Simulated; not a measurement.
Pulling on the B1–H2 bond in BH (multiplicity 1 held). Energies count from the point at 1.233 Å.


Signs of static correlation in cc-pVTZ, with CASSCF(4,5), from runs.

```csv
R (Å),T1 of restricted CCSD,⟨S²⟩ of UHF,largest double amplitude of restricted CCSD,weight of the CASSCF reference in MRCISD,CASSCF natural occupations
0.986,0.012,0.532,0.118,0.978,1.99 1.84 0.08 0.08 0.01
1.110,0.013,0.506,0.113,0.977,1.99 1.84 0.08 0.08 0.01
1.233,0.013,0.477,0.107,0.977,1.98 1.85 0.08 0.08 0.02
1.356,0.014,0.446,0.099,0.977,1.97 1.85 0.07 0.07 0.03
1.480,0.015,0.413,0.089,0.976,1.97 1.85 0.07 0.07 0.04
1.665,0.018,0.363,0.092,0.975,1.95 1.85 0.07 0.07 0.06
1.850,?,0.333,0.141,0.975,1.93 1.85 0.09 0.07 0.07
2.158,0.039,0.624,0.234,0.974,1.90 1.81 0.17 0.07 0.07
2.466,0.064,0.832,0.337,0.974,1.89 1.71 0.27 0.06 0.06
2.836,0.103,0.941,0.482,0.973,1.89 1.55 0.44 0.06 0.06
3.329,0.157,0.990,0.694,0.973,1.89 1.33 0.67 0.06 0.06
3.946,0.205,1.006,?,0.973,1.89 1.16 0.84 0.06 0.06
4.932,0.229,1.010,1.073,0.973,1.89 1.04 0.96 0.06 0.06
```

**Question.** Some entries are withheld; supply them.

**Answer.** 
- 1.850, T1 of restricted CCSD: 0.023
- 3.946, largest double amplitude of restricted CCSD: 0.913

Doubts at one or more of the structures used: a restricted determinant that unrestricted orbitals would lower (R-CCSD(T)/cc-pVTZ); T1 above 0.05 (R-CCSD(T)/cc-pVTZ, U-CCSD(T)/cc-pVTZ); other coupled-cluster roots lie near (R-CCSD(T)/cc-pVTZ); a spin-contaminated determinant (U-CCSD(T)/cc-pVTZ); the program's own flag: large difference (U-CCSD(T)/cc-pVTZ).
